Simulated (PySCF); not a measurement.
Gas-phase reaction: 2 Al(CH3)2OH + 4 HCO → 2 Al(OH)3 + C3H4 (allene) + C5H8 (cyclic)

Computed with PySCF and rigid-rotor harmonic-oscillator thermochemistry at 1 bar. † marks an energy on the PBE0/def2-TZVP geometry and frequencies. MP2 and CCSD(T) freeze the core. Open shells (unrestricted): HCO (multiplicity 2); the rest are closed-shell singlets. B3LYP is the form with VWN-RPA correlation. Methyl groups turn as free rotors in Al(CH3)2OH. Al(CH3)2OH, Al(OH)3: computed as isolated molecules; such fragments, hydroxides, amides, oligomers or adducts are transient or little studied in the gas. MP2 isn't extrapolated to the basis-set limit; its ΔH°(298 K) is -1068.3 kJ in def2-SVP and -1181.8 kJ in def2-TZVPP. CCSD(T) isn't extrapolated to the basis-set limit. The harmonic model lacks anharmonicity and excited electronic states, which grow with temperature; levels with a mode under 35 cm⁻¹ are left out.

```
level               ΔE electronic, kJ  ΔH°(298 K), kJ  ΔS°(298 K), J/K  ΔG°(1600 K), kJ
------------------  -----------------  --------------  ---------------  ---------------
B3LYP/def2-TZVP†                -1116           -1045             -447             -351
CCSD(T)/def2-SVP†               -1099           -1028             -447             -334
M06-2X/def2-TZVP†               -1229           -1158             -447             -464
MP2/def2-TZVPP†                 -1253           -1182             -447             -488
PBE/def2-TZVP†                  -1114           -1042             -447             -349
r2SCAN/def2-TZVP†               -1149           -1078             -447             -384
ωB97X-V/def2-TZVP†              -1164           -1093             -447             -399
```
ΔH° is lowest at MP2/def2-TZVPP† and highest at CCSD(T)/def2-SVP†. No reference value is set beside these.
